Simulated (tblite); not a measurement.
# C3H4O2 (SMILES COC1=CO1) at IPEA1-xTB

Aim: the vertical ionisation energy of C3H4O2 at IPEA1-xTB, from 2 runs. 

Program for the calculation: tblite 0.8.0.

19 further runs of the same task are left out: 19 set aside as unsound or not needed.

## (1) The molecule

The species is C3H4O2 (9 atoms), meant as a singlet with charge 0. As SMILES, `COC1=CO1`. The coordinates come from a GFN2-xTB relaxation. This is one conformer, not always the lowest.

Bond lengths: C1–O2 1.430 Å, O2–C3 1.285 Å, C3–C4 1.322 Å, C3–O5 1.324 Å, C1–H6 1.090 Å, C1–H7 1.091 Å, C1–H8 1.090 Å, C4–H9 1.065 Å. Some angles: C1–O2–C3 117.3°, O2–C3–C4 149.2°, O2–C3–O5 132.6°, C4–C3–O5 75.6°, O2–C1–H6 107.7°, O2–C1–H7 110.5°, O2–C1–H8 108.2°, C3–C4–H9 131.8°, H6–C1–H7 110.4°, H6–C1–H8 109.9°. A long bond or contact: C4–O5 1.621 Å.

## (2) Energy and forces at IPEA1-xTB

geom.xyz

```xyz
9

C     -1.469520     0.169990     0.007820
O     -0.380840    -0.553210    -0.573300
C      0.803560    -0.259120    -0.172350
C      2.055310    -0.628040     0.040350
O      1.259610     0.614500     0.711440
H     -2.057590     0.594540    -0.805290
H     -1.097450     0.960170     0.661290
H     -2.078030    -0.531670     0.579010
H      2.964940    -0.367170    -0.448970
```

script.py

```python
import json
import numpy as np
from tblite.interface import Calculator
from tblite.interface import symbols_to_numbers

symbols = list(map(str, np.loadtxt("geom.xyz", skiprows=2, usecols=0, dtype=str, ndmin=1)))
numbers = np.array(symbols_to_numbers(symbols))
positions = np.loadtxt("geom.xyz", skiprows=2, usecols=(1, 2, 3), ndmin=2) / 0.5291772

tb = Calculator("IPEA1-xTB", numbers, positions, charge=0, uhf=0)
tb.set("accuracy", 0.1)
tb.add("spin-polarization", 1.0)
result = tb.singlepoint()

print(f"total energy: {result.get('energy') * 27.211386:.8f} eV")
eps = np.atleast_2d(result.get("orbital-energies")) * 27.211386
occ = np.atleast_2d(result.get("orbital-occupations"))
filled = occ.sum(axis=0) if eps.shape[0] == 1 else occ[0]
homo = np.nonzero(filled > 0.5)[0].max()
print(f"HOMO {eps[0, homo]:.4f} eV")
if homo + 1 < eps.shape[1]:
    print(f"LUMO {eps[0, homo + 1]:.4f} eV, gap {eps[0, homo + 1] - eps[0, homo]:.4f} eV")
mu = result.get("dipole") * 2.541746
print(f"dipole: {np.linalg.norm(mu):.4f} D, components " + " ".join(f"{c:.4f}" for c in mu))
q = result.get("charges")
g = result.get("gradient")
print("atom     charge      dE/dx        dE/dy        dE/dz   (Eh/bohr)")
for i, s in enumerate(symbols):
    print(f"{s:<2}{i + 1:<3} {q[i]:9.4f} {g[i, 0]:12.7f} {g[i, 1]:12.7f} {g[i, 2]:12.7f}")
print(f"gradient norm {np.linalg.norm(g):.6f} Eh/bohr")
out = {k: np.asarray(result.get(k)).tolist() for k in ("energy", "gradient", "charges", "dipole", "orbital-energies", "orbital-occupations")}
out.update(symbols=symbols, positions=(positions * 0.529177210903).tolist())
json.dump(out, open("results.json", "w"))
```

Launch:

```console
python script.py
```

Output:

```text
------------------------------------------------------------
  cycle        total energy    energy error   density error
------------------------------------------------------------
      1     -18.48602480229  -1.8708433E+01   3.5264007E-01
      2     -18.60614350956  -1.2011871E-01   2.3848432E-01
      3     -18.63091613287  -2.4772623E-02   1.6865775E-01
      4     -18.75377498135  -1.2285885E-01   6.3630289E-02
      5     -18.80069939709  -4.6924416E-02   6.8735361E-03
      6     -18.80101278229  -3.1338520E-04   3.3591105E-03
      7     -18.80108481064  -7.2028355E-05   1.3970554E-03
      8     -18.80109893242  -1.4121776E-05   5.4688215E-04
      9     -18.80110049901  -1.5665899E-06   1.9926476E-04
     10     -18.80110093226  -4.3324843E-07   3.8583720E-05
     11     -18.80110094510  -1.2846289E-08   3.5618989E-06
     12     -18.80110094526  -1.6142820E-10   8.1510869E-07
------------------------------------------------------------

 total:                                   0.021 sec
total energy: -511.60401505 eV
HOMO -10.0523 eV
LUMO -6.8879 eV, gap 3.1644 eV
dipole: 3.3143 D, components -2.9180 0.5501 -1.4723
atom     charge      dE/dx        dE/dy        dE/dz   (Eh/bohr)
C 1      0.0353   -0.0049655    0.0036246    0.0045906
O 2     -0.1726   -0.0172003   -0.0128707   -0.0093580
C 3      0.2220    0.0353377   -0.0028969    0.0080509
C 4     -0.0508   -0.0148481    0.0076121   -0.0207966
O 5     -0.2918   -0.0005308    0.0096026    0.0084100
H 6      0.0676    0.0007779   -0.0013698   -0.0009419
H 7      0.0622    0.0021861    0.0002905    0.0007688
H 8      0.0705    0.0008236    0.0008789   -0.0009967
H 9      0.0577   -0.0015807   -0.0048716    0.0102728
gradient norm 0.054287 Eh/bohr
```

It took 0.34 s on 1 thread of Intel Xeon at 2.50GHz (Skylake/Cascade Lake), shared host.

## (3) The doublet cation

start.xyz

```xyz
9

C     -1.469520     0.169990     0.007820
O     -0.380840    -0.553210    -0.573300
C      0.803560    -0.259120    -0.172350
C      2.055310    -0.628040     0.040350
O      1.259610     0.614500     0.711440
H     -2.057590     0.594540    -0.805290
H     -1.097450     0.960170     0.661290
H     -2.078030    -0.531670     0.579010
H      2.964940    -0.367170    -0.448970
```

run.py

```python
import json
import numpy as np
from ase.io import read
from tblite.ase import TBLite
from ase.units import Hartree
from ase.units import Debye

atoms = read("start.xyz")
start = atoms.get_positions()

atoms.calc = TBLite(
    method="IPEA1-xTB",
    charge=1,
    multiplicity=2,
    accuracy=0.1,
    spin_polarization=1.0,
)
print(f"Energy: {atoms.get_potential_energy() / Hartree:.6f} Eh")
print(f"Dipole: {np.linalg.norm(atoms.get_dipole_moment()) / Debye:.4f} D")
for a, q in zip(atoms, atoms.get_charges()):
    print(f"{a.symbol}{a.index + 1} {q:+.4f}")
print("Forces (eV/angstrom):")
for a, F in zip(atoms, atoms.get_forces()):
    print(f"{a.symbol:<2} {F[0]:11.6f} {F[1]:11.6f} {F[2]:11.6f}")
json.dump(dict(energy=atoms.get_potential_energy(), forces=atoms.get_forces().tolist(), dipole=atoms.get_dipole_moment().tolist(), charges=atoms.get_charges().tolist(),
               symbols=atoms.get_chemical_symbols(), start=start.tolist(), final=atoms.positions.tolist()), open("results.json", "w"))
```

Launch:

```console
python run.py
```

Output:

```text
------------------------------------------------------------
  cycle        total energy    energy error   density error
------------------------------------------------------------
      1     -18.04537282932  -1.8267781E+01   3.3409219E-01
      2     -18.10995307018  -6.4580241E-02   2.4506248E-01
      3     -18.20676144368  -9.6808374E-02   1.4857417E-01
      4     -18.28868469251  -8.1923249E-02   3.3469396E-02
      5     -18.29970954730  -1.1024855E-02   1.3999714E-02
      6     -18.30103674896  -1.3272017E-03   6.5347912E-03
      7     -18.30107377665  -3.7027699E-05   2.4842574E-03
      8     -18.30109861008  -2.4833429E-05   7.8484384E-04
      9     -18.30110034224  -1.7321529E-06   2.6532113E-04
     10     -18.30110043415  -9.1916522E-08   1.7309905E-04
     11     -18.30110051325  -7.9098665E-08   8.7565942E-05
     12     -18.30110056609  -5.2838868E-08   1.7723176E-05
     13     -18.30110056665  -5.5864646E-10   8.8594046E-06
     14     -18.30110056698  -3.2940051E-10   2.0790609E-06
     15     -18.30110056700  -2.5973890E-11   2.1406549E-07
------------------------------------------------------------

 total:                                   0.015 sec
Energy: -18.301101 Eh
Dipole: 2.6432 D
C1 +0.0492
O2 -0.0601
C3 +0.3069
C4 +0.1705
O5 -0.0744
H6 +0.1299
H7 +0.1082
H8 +0.1373
H9 +0.2326
Forces (eV/angstrom):
C     0.210102    0.212690   -0.309869
O     3.086956    0.888048    1.277134
C    -7.171812    0.164152   -0.267733
C     1.153618    3.021096    1.391983
O     2.049004   -3.726545   -2.210159
H    -0.025727    0.013698   -0.091946
H    -0.081607    0.054534    0.023325
H     0.073404   -0.254139   -0.022769
H     0.706063   -0.373535    0.210035
```

It took 1.1 s on 1 thread of Intel Xeon at 2.50GHz (Skylake/Cascade Lake), shared host.

## (4) Outcome

Level: IPEA1-xTB.

| quantity | value |
| --- | --- |
| singlet C3H4O2: total energy | -18.80110 Eh |
| singlet C3H4O2: dipole moment | 3.31 D |
| singlet C3H4O2: HOMO energy | -10.05 eV |
| singlet C3H4O2: LUMO energy | -6.89 eV |
| singlet C3H4O2: HOMO–LUMO gap | 3.16 eV |
| singlet C3H4O2: largest force on an atom | 1.870 eV/Å |
| doublet cation: total energy | -18.30110 Eh |
| doublet cation: largest force on an atom | 7.179 eV/Å |
| vertical ionisation energy (to the doublet cation) | 13.606 eV |

In words: The vertical ionisation energy comes to 13.61 eV (1313 kJ/mol). The largest force (singlet C3H4O2) is 1.87 eV/Å: the shape isn't a stationary point for this species at this level. No empirical shift is applied, and without it xTB methods put this difference several eV too high. Mulliken charges (doublet cation) run from -0.07 on O5 to +0.31 on C3.
